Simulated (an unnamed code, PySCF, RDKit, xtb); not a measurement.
# Si3H8: a search for the lowest isomer, part 2 of 2

Given the formula Si3H8 and nothing else, which arrangement of the atoms is the most stable in the gas at 298.15 K, and what are its properties?

xtb, the unnamed code and PySCF; isolated molecules.

## Step 11: Density, orbitals and dipole (PBE0/def2-TZVPD)

input.yaml

```yaml
crystal:
  periodic: [false, false, false]
  atoms:
    - {symbol: Si, position_ang: [0.076341, 2.103134, 0.839515]}
    - {symbol: Si, position_ang: [0.798222, -0.128404, 0.664878]}
    - {symbol: Si, position_ang: [0.206183, -0.995420, -1.439677]}
    - {symbol: H, position_ang: [0.711349, 2.920537, -0.236597]}
    - {symbol: H, position_ang: [0.434526, 2.688982, 2.164975]}
    - {symbol: H, position_ang: [-1.405875, 2.163996, 0.669967]}
    - {symbol: H, position_ang: [2.281809, -0.193160, 0.837051]}
    - {symbol: H, position_ang: [0.165503, -0.947888, 1.743298]}
    - {symbol: H, position_ang: [0.848849, -0.182512, -2.514647]}
    - {symbol: H, position_ang: [0.640315, -2.416279, -1.584757]}
    - {symbol: H, position_ang: [-1.275276, -0.923824, -1.611649]}
basis:
  gaussian:
    orbitals: def2-TZVPD
hamiltonian:
  xc: pbe0
output:
  forces: true
  orbitals: {seedname: orbitals}
```

Run with:

```sh
$ dft run input.yaml --threads 2 --pin off --max-ram 4350MiB --events-out events.jsonl --progress --plain --runs-dir runs
```

The log of the run, shortened:

```text
Warning: RAYON_NUM_THREADS=2 ignored (pool sized by the plan → 2); use --threads N
Functional definition: PBE0
  name "PBE0"
[...]
1296 factors; their error is unknown
[...]
mean field -23753.43259541 eV, -872.9225472265 hartree, gradient 1.6e-5 eV, S^2 0.000000; 0 other end points of the search recorded, 0 dependent functions left out
[...]
reference -23753.43263820 eV, -872.9225487990 hartree; 25, 25 occupied and 176, 176 virtual orbitals, 1296 factors
Total energy: -23753.43263820 eV, -872.9225487990 hartree
Atom 0 at     0.076341     2.103134     0.839515 Å, force     0.012253    -0.038235    -0.003200 eV/Å
Atom 1 at     0.798222    -0.128404     0.664878 Å, force    -0.030313     0.031407    -0.044405 eV/Å
Atom 2 at     0.206183    -0.995420    -1.439677 Å, force     0.010116     0.015069     0.035936 eV/Å
Atom 3 at     0.711349     2.920537    -0.236597 Å, force    -0.041272    -0.041751     0.073685 eV/Å
Atom 4 at     0.434526     2.688982     2.164975 Å, force    -0.024638    -0.030383    -0.083257 eV/Å
Atom 5 at    -1.405875     2.163996     0.669967 Å, force     0.092680     0.006254     0.016393 eV/Å
Atom 6 at     2.281809    -0.193160     0.837051 Å, force    -0.082330    -0.000296    -0.004267 eV/Å
Atom 7 at     0.165503    -0.947888     1.743298 Å, force     0.040378     0.043564    -0.056953 eV/Å
Atom 8 at     0.848849    -0.182512    -2.514647 Å, force    -0.041273    -0.059679     0.060185 eV/Å
Atom 9 at     0.640315    -2.416279    -1.584757 Å, force    -0.028922     0.087278     0.002841 eV/Å
Atom 10 at    -1.275276    -0.923824    -1.611649 Å, force     0.093322    -0.013228     0.003041 eV/Å
Dipole moment:     0.009686    -0.010006     0.014157 e Å
```

Wall time 10 s (2 threads of AMD EPYC 7R43 (Zen 3), shared host); peak memory 0.53 GiB.

## Step 12: Frequencies after a tight-binding relaxation (GFN2-xTB)

start.xyz

```xyz
11
c732a
Si     0.076341     2.103134     0.839515
Si     0.798222    -0.128404     0.664878
Si     0.206183    -0.995420    -1.439677
H      0.711349     2.920537    -0.236597
H      0.434526     2.688982     2.164975
H     -1.405875     2.163996     0.669967
H      2.281809    -0.193160     0.837051
H      0.165503    -0.947888     1.743298
H      0.848849    -0.182512    -2.514647
H      0.640315    -2.416279    -1.584757
H     -1.275276    -0.923824    -1.611649
```

Run with:

```sh
$ xtb start.xyz --gfn 2 --ohess tight
```

The log of the run, shortened:

```text
* xtb version 6.7.1
[...]
          :  # basis functions                  38          :
[...]
          :  # electrons                        20          :
[...]
          :  Hamiltonian                  GFN2-xTB          :
[...]
          :  net charge                          0          :
          :  unpaired electrons                  0          :
[...]
   *** convergence criteria satisfied after 11 iterations ***
[...]
   *** GEOMETRY OPTIMIZATION CONVERGED AFTER 13 ITERATIONS ***
[...]
   *** convergence criteria satisfied after 3 iterations ***
[...]
         ::                     SUMMARY                     ::
         :::::::::::::::::::::::::::::::::::::::::::::::::::::
         :: total energy              -9.235771955110 Eh    ::
         :: gradient norm              0.000217705160 Eh/a0 ::
         :: HOMO-LUMO gap              3.963989558914 eV    ::
         ::.................................................::
         :: SCC energy                -9.321431919056 Eh    ::
         :: -> isotropic ES            0.021708882814 Eh    ::
         :: -> anisotropic ES          0.002769731073 Eh    ::
         :: -> anisotropic XC          0.008350651496 Eh    ::
         :: -> dispersion             -0.007500965125 Eh    ::
         :: repulsion energy           0.085659963946 Eh    ::
         :: add. restraining           0.000000000000 Eh    ::
         :: total charge               0.000000000000 e     ::
         :::::::::::::::::::::::::::::::::::::::::::::::::::::
[...]
        10        2.0000           -0.3578141              -9.7366 (HOMO)
        11                         -0.2121402              -5.7726 (LUMO)
[...]
molecular dipole:
                 x           y           z       tot (Debye)
 q only:        0.037      -0.039       0.055
   full:        0.032      -0.033       0.048       0.170
molecular quadrupole (traceless):
[...]
          | TOTAL ENERGY               -9.235771955116 Eh   |
          | TOTAL ENTHALPY             -9.163487936024 Eh   |
          | TOTAL FREE ENERGY          -9.204028534371 Eh   |
          | GRADIENT NORM               0.000217543791 Eh/α |
[...]
```

## Step 13: Electronic excitations (TD-B3LYP/def2-SVPD)

An in-house driver calls PySCF's response routines at TD-B3LYP/def2-SVPD; it has no typed input.

The log of the run:

```text
coarse grid: 9832 points
cycle   1  E = -872.9515836183  dE = -3.622e-01  |g| = 1.347e-01  |ddm| = 3.283e+00
cycle   2  E = -872.9558484129  dE = -4.265e-03  |g| = 5.470e-02  |ddm| = 4.023e-01
cycle   3  E = -872.9567904198  dE = -9.420e-04  |g| = 2.522e-02  |ddm| = 1.523e-01
cycle   4  E = -872.9570662669  dE = -2.758e-04  |g| = 2.352e-03  |ddm| = 4.951e-02
cycle   5  E = -872.9570683661  dE = -2.099e-06  |g| = 7.042e-04  |ddm| = 6.643e-03
final grid: 78760 points
cycle   6  E = -873.0664526611  dE = -3.859e-06  |g| = 9.101e-04  |ddm| = 2.728e-02
cycle   7  E = -873.0664528135  dE = -1.524e-07  |g| = 7.169e-04  |ddm| = 3.571e-03
cycle   8  E = -873.0664530208  dE = -2.073e-07  |g| = 6.833e-05  |ddm| = 1.419e-03
cycle   9  E = -873.0664530225  dE = -1.671e-09  |g| = 2.581e-05  |ddm| = 1.723e-04
cycle  10  E = -873.0664530228  dE = -3.040e-10  |g| = 1.763e-06  |ddm| = 5.619e-05
converged SCF energy = -873.0664530228

Static polarisability (au): isotropic 94.128, principal 78.915 88.727 114.741

Singlet excitations
state   eV       nm        f      main configurations
  1   6.7328    184.1   0.16640   H->L 0.83
  2   6.7734    183.0   0.00051   H->L+3 0.98
  3   6.9762    177.7   0.12879   H->L+1 0.87
  4   7.0592    175.6   0.04910   H->L+2 0.82, H-1->L 0.13
  5   7.2500    171.0   0.10098   H->L+4 0.91
  6   7.2650    170.7   0.00438   H->L+5 0.86
  7   7.2736    170.5   0.00179   H-1->L 0.80, H->L+2 0.12
  8   7.6174    162.8   0.06727   H-1->L+1 0.94

Triplet excitations (Tamm-Dancoff, eV): 5.8514 6.2216 6.3958
```

The roots found:

```
excited state  energy (eV)  strength
            1        6.733    0.1664
            2        6.773    0.0005
            3        6.976    0.1288
            4        7.059    0.0491
            5        7.250    0.1010
            6        7.265    0.0044
            7        7.274    0.0018
            8        7.617    0.0673
```

## Step 14: NMR shieldings (GIAO PBE0/pcSseg-1)

An in-house driver calls PySCF's response routines at GIAO PBE0/pcSseg-1; it has no typed input.

The log of the run:

```text
coarse grid: 9832 points
cycle   1  E = -872.8433794182  dE = -3.649e-01  |g| = 1.239e-01  |ddm| = 2.763e+00
cycle   2  E = -872.8464186732  dE = -3.039e-03  |g| = 5.795e-02  |ddm| = 2.065e-01
cycle   3  E = -872.8470114053  dE = -5.927e-04  |g| = 1.389e-02  |ddm| = 7.834e-02
cycle   4  E = -872.8470758287  dE = -6.442e-05  |g| = 3.549e-03  |ddm| = 2.467e-02
cycle   5  E = -872.8470807257  dE = -4.897e-06  |g| = 4.673e-04  |ddm| = 6.072e-03
final grid: 78760 points
cycle   6  E = -872.8625760584  dE = -6.569e-06  |g| = 1.707e-03  |ddm| = 9.991e-03
cycle   7  E = -872.8625761949  dE = -1.365e-07  |g| = 9.001e-04  |ddm| = 2.067e-03
cycle   8  E = -872.8625763260  dE = -1.312e-07  |g| = 1.308e-04  |ddm| = 1.046e-03
cycle   9  E = -872.8625763325  dE = -6.444e-09  |g| = 1.547e-05  |ddm| = 2.131e-04
cycle  10  E = -872.8625763325  dE = -7.230e-11  |g| = 5.097e-06  |ddm| = 3.205e-05
converged SCF energy = -872.8625763325

GIAO shielding tensors (ppm)
atom      isotropic    diamagn.    paramagn.     s11        s22        s33       span
  0 Si     456.856     879.699    -422.843    451.001    453.575    465.993     14.992
  1 Si     469.505     881.059    -411.554    464.757    468.705    475.053     10.295
  2 Si     456.866     879.924    -423.059    451.024    453.576    465.999     14.975
  3 H       27.738      28.780      -1.042     24.474     25.898     32.842      8.368
  4 H       27.547      28.239      -0.692     24.161     25.141     33.337      9.176
  5 H       27.738      28.953      -1.215     24.473     25.899     32.841      8.368
  6 H       27.853      29.243      -1.390     24.487     25.485     33.589      9.102
  7 H       27.854      29.478      -1.624     24.484     25.488     33.589      9.105
  8 H       27.737      29.004      -1.267     24.477     25.890     32.844      8.367
  9 H       27.546      28.546      -1.000     24.161     25.141     33.337      9.177
 10 H       27.739      29.182      -1.443     24.471     25.907     32.839      8.369
```

Isotropic shieldings, averaged over atoms that the bond graph makes equivalent (absolute, not shifts):

```
                   atoms  shielding (ppm)
                Si1, Si3            456.9
                     Si2            469.5
H4, H5, H6, H9, H10, H11            27.67
                  H7, H8            27.85
```

## Step 15: The cation at the same geometry (PBE0/def2-TZVPD)

input.yaml: that of step 11 with these lines changed.

```diff
@@ -15,8 +15,5 @@
 basis:
-  gaussian:
-    orbitals: def2-TZVPD
-hamiltonian:
-  xc: pbe0
-output:
-  forces: true
-  orbitals: {seedname: orbitals}
+  gaussian: {orbitals: def2-TZVPD}
+total_charge: 1
+magnetization: {spin_polarized: true, initial_magnetization: 1}
+hamiltonian: {xc: pbe0}
```

Run with:

```sh
$ dft run input.yaml --threads 2 --pin off --max-ram 4350MiB --events-out events.jsonl --progress --plain --runs-dir runs
```

The log of the run:

```text
Warning: RAYON_NUM_THREADS=2 ignored (pool sized by the plan → 2); use --threads N
[... 2 set-up lines as earlier in the session ...]
  parameter a = 0.25
  parameter kappa = 0.804
  parameter beta = 0.06672455060314922
  exchange = (1 - a)*pbe_x(kappa = kappa, mu = beta*pi^2/3) + a*exact_x
  correlation = pbe_c(beta = beta)
1296 factors; their error is unknown
mean field evaluation 1: about -23742.8840 eV, gradient 1.0e1 eV
mean field evaluation 2: about -23743.4858 eV, gradient 4.8e0 eV
mean field evaluation 4: about -23743.6121 eV, gradient 4.1e-1 eV
mean field evaluation 8: about -23743.6175 eV, gradient 8.5e-2 eV
mean field evaluation 16: about -23743.6176 eV, gradient 4.0e-5 eV
mean field -23743.61756440 eV, -872.5618514898 hartree, gradient 4.0e-5 eV, S^2 0.759267; 2 other end points of the search recorded, 0 dependent functions left out
reference -23743.61760661 eV, -872.5618530407 hartree; 25, 24 occupied and 176, 177 virtual orbitals, 1296 factors
Total energy: -23743.61760661 eV, -872.5618530407 hartree
```

It took 14 s on 2 threads of AMD EPYC 7R43 (Zen 3), shared host; peak memory 0.67 GiB.

Difference from the parent: 9.82 eV.

## Step 16: The anion at the same geometry (PBE0/def2-TZVPD)

input.yaml: that of step 15 with these lines changed.

```diff
@@ -15,5 +15,11 @@
 basis:
-  gaussian: {orbitals: def2-TZVPD}
-total_charge: 1
-magnetization: {spin_polarized: true, initial_magnetization: 1}
-hamiltonian: {xc: pbe0}
+  gaussian:
+    orbitals: def2-TZVPD
+total_charge: -1
+magnetization:
+  spin_polarized: true
+  initial_magnetization: 1
+hamiltonian:
+  xc: {name: PBE0}
+scf:
+  lower_state_search: "off"
```

Run with:

```sh
$ dft run input.yaml --threads 2 --pin off --max-ram 4350MiB --events-out events.jsonl --progress --plain --runs-dir runs
```

The log of the run, shortened:

```text
Warning: RAYON_NUM_THREADS=2 ignored (pool sized by the plan → 2); use --threads N
[... 2 set-up lines as earlier in the session ...]
[...]
1296 factors; their error is unknown
[...]
mean field -23752.49646594 eV, -872.8881451029 hartree, gradient 3.4e-6 eV, S^2 0.751999; 0 other end points of the search recorded, 0 dependent functions left out
reference -23752.49651523 eV, -872.8881469145 hartree; 26, 25 occupied and 175, 176 virtual orbitals, 1296 factors
Total energy: -23752.49651523 eV, -872.8881469145 hartree
Checks for a lower state left out: stability, starts, cluster_reference, orbital_swaps, neighbouring_geometries, increment
```

Run time: 11 s. Hardware: 2 threads of AMD EPYC 7R43 (Zen 3), shared host; peak memory 0.6 GiB.

Parent less the species with the added electron: -0.94 eV. The extra electron isn't bound at this geometry, so the number measures the basis, not the molecule.

## Step 17: The triplet at the same geometry (PBE0/def2-TZVPD)

input.yaml: that of step 16 with these lines changed.

```diff
@@ -1 +1,4 @@
+basis:
+  gaussian:
+    orbitals: def2-TZVPD
 crystal:
@@ -14,12 +17,7 @@
     - {symbol: H, position_ang: [-1.275276, -0.923824, -1.611649]}
-basis:
-  gaussian:
-    orbitals: def2-TZVPD
-total_charge: -1
+total_charge: 0
 magnetization:
   spin_polarized: true
-  initial_magnetization: 1
+  initial_magnetization: 2
 hamiltonian:
   xc: {name: PBE0}
-scf:
-  lower_state_search: "off"
```

Run with:

```sh
$ dft run input.yaml --threads 2 --pin off --max-ram 4350MiB --events-out events.jsonl --progress --plain --runs-dir runs
```

The log of the run, shortened:

```text
Warning: RAYON_NUM_THREADS=2 ignored (pool sized by the plan → 2); use --threads N
[... 7 set-up lines as earlier in the session ...]
1296 factors; their error is unknown
mean field evaluation 1: about -23747.1713 eV, gradient 8.7e0 eV
mean field evaluation 2: about -23747.6985 eV, gradient 3.3e0 eV
mean field evaluation 4: about -23747.7793 eV, gradient 2.9e-1 eV
mean field evaluation 8: about -23747.7872 eV, gradient 7.9e-2 eV
mean field evaluation 16: about -23747.7874 eV, gradient 2.9e-4 eV
mean field evaluation 32: about -23747.7821 eV, gradient 4.3e-1 eV
mean field -23747.78738558 eV, -872.7150895917 hartree, gradient 2.0e-5 eV, S^2 2.006742; 6 other end points of the search recorded, 0 dependent functions left out
reference -23747.78744744 eV, -872.7150918651 hartree; 26, 24 occupied and 175, 177 virtual orbitals, 1296 factors
Total energy: -23747.78744744 eV, -872.7150918651 hartree
```

Run time: 23 s. Hardware: 2 threads of AMD EPYC 7R43 (Zen 3), shared host; peak memory 0.68 GiB.

It lies 5.65 eV above the singlet.

## Step 18: Results

What follows sums up all 2 parts.

```
                                                        quantity                                                                  value
                                          lowest structure found                                       [SiH3][SiH2][SiH3], singlet, C2v
                                                          funnel  8 starts, 7 minima at GFN2-xTB, 3 screening runs, 2 relaxed, 1 ranked
harmonic wavenumbers, lowest and highest (B3LYP-D3(BJ)/def2-SVP)                                                       85 and 2225 cm⁻¹
                             rotational constants, same geometry                                          0.2968, 0.06688, 0.05791 cm⁻¹
                                 dipole moment (PBE0/def2-TZVPD)                                                                 0.10 D
                                   HOMO energy (PBE0/def2-TZVPD)                                                               -8.00 eV
                                   LUMO energy (PBE0/def2-TZVPD)                                                               -0.34 eV
                                 HOMO–LUMO gap (PBE0/def2-TZVPD)                                                                7.66 eV
                          lowest excitation (TD-B3LYP/def2-SVPD)                                                    6.73 eV (f = 0.166)
             lowest triplet excitation, same level, Tamm-Dancoff                                                                5.85 eV
                                      vertical ionisation energy                                                                9.82 eV
                                      vertical electron affinity                     -0.94 eV (unbound: the value depends on the basis)
                                   vertical triplet less singlet                                                               +5.65 eV
```

**Reading.** The lowest structure found is `[SiH3][SiH2][SiH3]`. Only this structure reached the final ranking, so no rival was compared at the last level. Lowest found is not proven lowest: the search is finite, and each finalist counts with one conformer. Patterns outside the rules of the enumeration were met only by chance.
